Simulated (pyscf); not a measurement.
**Routes from GaH₃ (SMILES [GaH3]) + H₂O (SMILES O)**

Candidate steps break at most two bonds and form at most two, but a saddle found can change more bonds than the candidate it was sought for, as in row 2. Each was searched with GFN2-xTB (tblite) first. Structures and frequencies: ωB97X-D3(BJ)/def2-SVP in PySCF. Energies: ωB97M-D3(BJ)/def2-TZVP, kcal/mol, from the separated reactants, singlet surface; ΔG‡ with ideal gas, 1 atm, RRHO with modes under 100 cm⁻¹ raised to 100, one conformer, R ln 2 for chiral ones without a mode under 150 cm⁻¹.

```tsv
products	type	ΔE‡	ΔE	ΔG‡ 298 K	ΔG‡ 900 K	ν‡ (cm⁻¹)
HO–GaH₂ + H₂	four-centre exchange (Ga–H, H–O broken, Ga–O, H–H formed)	10.0	-12.2	18.0	36.7	1306i
HO–GaH₂ + H₂	multi-bond step (Ga–H, H–O, H–O broken, Ga–O, H–H, H–O formed)	93.3	-12.2	96.8	113.7	1898i
```

Row 1: On the reactant side the descent ends in an adduct with a Ga–O contact, 15.9 kcal/mol under the separated species and 24.4 kcal/mol under the saddle at ωB97X-D3(BJ)/def2-TZVP. Row 2: On the reactant side the descent ends in an adduct with a Ga–O contact, 15.9 kcal/mol under the separated species and 110.5 kcal/mol under the saddle at ωB97X-D3(BJ)/def2-TZVP. 

Plain bond fissions and candidates not yet searched are not listed, and one of them may be faster. Each barrier is that of the saddle found; lower ones may exist. Elements up to Kr have no core potential and no relativistic terms here.
